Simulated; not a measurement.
## Structure relaxation of NaPt₃

Theory: DFT PBE, scalar-relativistic, plane waves, PAW. Cutoff 420 eV, Γ-centred k mesh, Gaussian smearing, no spin polarisation in the final step.

This is the end of a relaxation of cell and atoms.

```yaml
crystal:
  lattice:
    - [4.37752, 0.00000, 0.00000]
    - [-2.18876, 3.79104, 0.00000]
    - [0.00000, 0.00000, 8.10938]
  atoms:
    - { symbol: Na, position: [0.33333, 0.66667, 0.25000] }
    - { symbol: Na, position: [0.66667, 0.33333, 0.75000] }
    - { symbol: Pt, position: [0.00000, 0.00000, 0.25000] }
    - { symbol: Pt, position: [0.00000, 0.00000, 0.75000] }
    - { symbol: Pt, position: [0.33333, 0.66667, 0.58172] }
    - { symbol: Pt, position: [0.66667, 0.33333, 0.08172] }
    - { symbol: Pt, position: [0.33333, 0.66667, 0.91828] }
    - { symbol: Pt, position: [0.66667, 0.33333, 0.41828] }
```

Formation energies are uncorrected and refer to the elements' standard structures at the same level.

Q: What space group does it have?

A: P6_3/mmc (No. 194). Conventional cell: a = 4.378 Å, c = 8.109 Å. Na is coordinated by 3 Pt at 2.53 Å, 2 Pt at 2.69 Å and 6 Pt at 2.87 Å; Pt on Wyckoff site b (2 atoms of the primitive cell) has 3 Na at 2.53 Å and 6 Pt at 2.87 Å; around Pt on Wyckoff site f (4 atoms of the primitive cell) lie 1 Na at 2.69 Å, 7 Pt at 2.73–2.87 Å and 3 Na at 2.87 Å.

Q: What is its formation energy per atom?

A: 0.43 eV/atom.

Q: Is it a metal?

A: Yes, bands cross the Fermi level on the 12×12×6 mesh.

The final run used a 12×12×6 mesh on its 8-atom cell and 0.10 eV smearing. The k mesh leaves about 4 meV/atom of noise in metals. Spin–orbit coupling is left out. The cell came from a trial start, so NaPt₃ may not exist in this structure.

Cost: 3 runs of about 4.7 core-minutes in all, on Arm Neoverse V1 (shared hosts).